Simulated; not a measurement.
Relaxation of CH₂F₄ (7 atoms, charge 0, multiplicity 1), to a largest force component of 0.02 eV/Å in at most 40 steps.

Computed with RKS B3LYP/def2-SVP.

```xyz
7
Properties=species:S:1:pos:R:3
F 0.041 -0.108 -3.144
H -0.131 0.109 -2.253
F -1.063 -0.585 1.522
C 0.029 0.045 1.121
F 1.056 -0.786 1.195
F -0.141 0.375 -0.165
H 0.209 0.950 1.724
```

Q: Where does it end, and by what steps?

A: It converged. After 17 steps the energy has fallen by 0.068 eV; F1 moved furthest, 1.02 Å.

| step | energy less start (eV) | largest force component (eV/Å) | accepted |
| --- | --- | --- | --- |
| 0 | 0.0000 | 0.538 | yes |
| 1 | 0.0198 | 1.993 | no |
| 2 | -0.0187 | 0.456 | yes |
| 3 | -0.0300 | 0.159 | yes |
| 4 | -0.0346 | 0.406 | yes |
| 5 | -0.0453 | 0.265 | yes |
| 6 | -0.0470 | 0.182 | yes |
| 7 | -0.0326 | 1.093 | no |
| 8 | -0.0502 | 0.021 | yes |
| 9 | -0.0505 | 0.386 | yes |
| 10 | -0.0530 | 0.086 | yes |
| 11 | -0.0563 | 0.165 | yes |
| 12 | -0.0592 | 0.320 | yes |
| 13 | -0.0279 | 1.555 | no |
| 14 | -0.0652 | 0.061 | yes |
| 15 | -0.0670 | 0.223 | yes |
| 16 | -0.0670 | 0.169 | no |
| 17 | -0.0685 | 0.018 | yes |

```xyz
7
Properties=species:S:1:pos:R:3
F -0.108 -0.630 -2.277
H -0.106 0.164 -1.797
F -1.030 -0.668 0.820
C 0.047 0.104 0.873
F 1.131 -0.626 0.652
F -0.047 1.032 -0.114
H 0.112 0.625 1.843
```

Whether the end is a true minimum wasn't checked by a vibrational analysis.

Time of the run: 32 s on 1 thread of Intel(R) Xeon(R) 6975P-C (Granite Rapids), on a shared host, peak memory 0.18 GiB.
